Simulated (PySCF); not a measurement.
C4H8. Atoms are numbered in the order given.

```xyz
12

C      0.7599     0.7599     0.1286
C      0.7599    -0.7599    -0.1286
C     -0.7599    -0.7599     0.1286
C     -0.7599     0.7599    -0.1286
H      0.9900     0.9900     1.1808
H      1.3945     1.3945    -0.5089
H      0.9900    -0.9900    -1.1808
H      1.3945    -1.3945     0.5089
H     -1.3945    -1.3945    -0.5089
H     -0.9900    -0.9900     1.1808
H     -0.9900     0.9900    -1.1808
H     -1.3945     1.3945     0.5089
```

Coordinates come from a PBE0-D3(BJ)/def2-SVP optimisation.

Method: M06-2X/def2-TZVP (PySCF).

ESP charges are fitted to the potential on shells at 1.4 to 2.0 van der Waals radii. Atomic charges (e):

```json
[
 {"atom": "C1", "Löwdin": "-0.26", "IAO": "-0.26", "ESP fit": "-0.09", "Mulliken": "-0.26", "meta-Löwdin": "-0.20"},
 {"atom": "C2", "Löwdin": "-0.26", "IAO": "-0.26", "ESP fit": "-0.09", "Mulliken": "-0.26", "meta-Löwdin": "-0.20"},
 {"atom": "C3", "Löwdin": "-0.26", "IAO": "-0.26", "ESP fit": "-0.09", "Mulliken": "-0.26", "meta-Löwdin": "-0.20"},
 {"atom": "C4", "Löwdin": "-0.26", "IAO": "-0.26", "ESP fit": "-0.09", "Mulliken": "-0.26", "meta-Löwdin": "-0.20"},
 {"atom": "H5", "Löwdin": "0.13", "IAO": "0.13", "ESP fit": "0.06", "Mulliken": "0.13", "meta-Löwdin": "0.10"},
 {"atom": "H6", "Löwdin": "0.12", "IAO": "0.13", "ESP fit": "0.03", "Mulliken": "0.12", "meta-Löwdin": "0.10"},
 {"atom": "H7", "Löwdin": "0.13", "IAO": "0.13", "ESP fit": "0.06", "Mulliken": "0.13", "meta-Löwdin": "0.10"},
 {"atom": "H8", "Löwdin": "0.12", "IAO": "0.13", "ESP fit": "0.03", "Mulliken": "0.12", "meta-Löwdin": "0.10"},
 {"atom": "H9", "Löwdin": "0.12", "IAO": "0.13", "ESP fit": "0.03", "Mulliken": "0.12", "meta-Löwdin": "0.10"},
 {"atom": "H10", "Löwdin": "0.13", "IAO": "0.13", "ESP fit": "0.06", "Mulliken": "0.13", "meta-Löwdin": "0.10"},
 {"atom": "H11", "Löwdin": "0.13", "IAO": "0.13", "ESP fit": "0.06", "Mulliken": "0.13", "meta-Löwdin": "0.10"},
 {"atom": "H12", "Löwdin": "0.12", "IAO": "0.13", "ESP fit": "0.03", "Mulliken": "0.12", "meta-Löwdin": "0.10"}
]
```

Q: Give the Mayer and Wiberg (Löwdin basis) orders of the bonds. (Estimate from the structure and the level; the computed values follow.)

A: 
| bond | Mayer | Wiberg |
|---|---|---|
| C1–C2 | 0.94 | 1.18 |
| C2–C3 | 0.94 | 1.18 |
| C1–C4 | 0.94 | 1.18 |
| C3–C4 | 0.94 | 1.18 |
| C1–H5 | 0.98 | 0.86 |
| C1–H6 | 0.97 | 0.89 |
| C2–H7 | 0.98 | 0.86 |
| C2–H8 | 0.97 | 0.89 |
| C3–H9 | 0.97 | 0.89 |
| C3–H10 | 0.98 | 0.86 |
| C4–H11 | 0.98 | 0.86 |
| C4–H12 | 0.97 | 0.89 |
